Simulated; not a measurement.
Rock-salt ScN was calculated with LC-ωPBE (PAW).

Settings: plane-wave cutoff 460 eV, 10×10×10 k mesh, Fermi–Dirac smearing 0.01 eV, scalar-relativistic PAW data made under PBE.

Cell (relaxed at this level):

```yaml
crystal:
  lattice:
    - [0.00000, 2.23957, 2.23957]
    - [2.23957, 0.00000, 2.23957]
    - [2.23957, 2.23957, 0.00000]
  atoms:
    - { symbol: Sc, position: [0.00000, 0.00000, 0.00000] }
    - { symbol: N, position: [0.50000, 0.50000, 0.50000] }
```

**Question.** Predict the direct gap at Γ, smallest direct gap on the k points sampled and pressure derivative B′ of the bulk modulus.

**Answer.** 
- direct gap at Γ: 8.79 eV
- smallest direct gap on the k points sampled: 6.80 eV
- pressure derivative B′ of the bulk modulus: 4.0

The program is a first-principles code.
